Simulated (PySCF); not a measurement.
Isomers of C4H8O. Level of theory: PySCF, PBE0-D3(BJ)/def2-SVP geometry optimisation, gas phase. One conformer each; no zero-point energy, no entropy. No frequencies were run at this level. Point groups hold within 0.08 Å.

Task: Rank from lowest to highest electronic energy at this level (kJ/mol).
A. `[CH3:1][CH2:2][CH2:3][CH:4]=[O:5]` with C1–C2–C3–C4 179°, C2–C3–C4–O5 -1° (butanal)
B. `[OH:1][CH:2]1[CH2:3][CH2:4][CH2:5]1` with H–O1–C2–C3 176°, O1–C2–C3–C4 143°, C2–C3–C4–C5 -21°, C3–C4–C5–C2 20°, O1–C2–C5–C4 -139°
C. `[CH3:1][CH2:2][C:3]([CH3:4])=[O:5]` with C1–C2–C3–C4 178° (2-butanone)
D. `[CH3:1][O:2][CH:3]1[CH2:4][CH2:5]1` with C1–O2–C3–C4 -152°
E. `[CH2:1]=[CH:2][CH2:3][O:4][CH3:5]` with C1–C2–C3–O4 -132°, C2–C3–O4–C5 -178°
F. `[CH2:1]=[C:2]([CH3:3])[O:4][CH3:5]` with C1–C2–O4–C5 0°
G. `[CH2:1]=[CH:2][C@@H:3]([CH3:4])[OH:5]` with C1–C2–C3–C4 -133°, C2–C3–O5–H -63°
H. `[CH2:1]1[CH2:2][CH2:3][O:4][CH2:5]1` with C5–C1–C2–C3 37°, C1–C2–C3–O4 -30°, C2–C3–O4–C5 10°, C3–O4–C5–C1 14°
I. `[CH3:1][CH:2]([CH3:3])[CH:4]=[O:5]` with C1–C2–C4–O5 0°
J. `[CH3:1]/[CH:2]=[CH:3]\[CH2:4][OH:5]` with C2–C3–C4–O5 -128°, C3–C4–O5–H 56°

Result: C (0.0), I (27.8), A (30.2), H (40.2), B (86.0), G (92.3), F (93.0), J (100.0), D (141.1), E (146.8).

As drawn, the lowest has a C=O bond, which the highest lacks; the highest has a C=C bond outside aromatic rings, which the lowest lacks. Neighbours about 10 kJ/mol apart or less (CC(C)C=O and CCCC=O; CCCC=O and C1CCOC1; OC1CCC1 and C=C[C@@H](C)O; C=C[C@@H](C)O and C=C(C)OC; others) can change places with a better method, another conformer or zero-point energy.

```tsv
SMILES	E (Eh)	E rel (kJ/mol)	dipole (D)	point group	A, B, C (MHz)
CCC(C)=O	-232.03282	0.0	2.73	–	9606, 3620, 2765
CC(C)C=O	-232.02223	27.8	2.60	C1	7541, 4121, 2988
CCCC=O	-232.02132	30.2	2.51	–	15138, 2566, 2287
C1CCOC1	-232.01750	40.2	1.76	C2	7172, 7075, 4059
OC1CCC1	-232.00006	86.0	1.45	–	10284, 4369, 3466
C=C[C@@H](C)O	-231.99765	92.3	1.49	C1	8259, 3990, 2976
C=C(C)OC	-231.99740	93.0	0.57	Cs	9051, 4125, 2939
C/C=C\CO	-231.99474	100.0	1.92	C1	12564, 2577, 2357
COC1CC1	-231.97907	141.1	1.19	C1	13113, 3546, 3168
C=CCOC	-231.97689	146.8	1.23	C1	23026, 2313, 2248
```

Task: As an exercise, what shares would exp(−E/RT) give at 2000 K from these electronic energies alone (no entropy, no degeneracies)?

Result: RT = 16.629 kJ/mol: CCC(C)=O 68.7 %, CC(C)C=O 12.9 %, CCCC=O 11.2 %, C1CCOC1 6.1 %, OC1CCC1 0.4 %, C=C[C@@H](C)O 0.3 %, C=C(C)OC 0.3 %, C/C=C\CO 0.2 %, COC1CC1 under 0.1 %, C=CCOC under 0.1 %.

Time and hardware: 10 timed runs behind this (PBE0-D3(BJ)/def2-SVP geometry optimisation; inputs of 13 atoms) needed 27 to 71 s of wall time each (median 44 s), on one thread of Arm Neoverse N1 (where recorded). Some hosts were shared, so the times are rough.
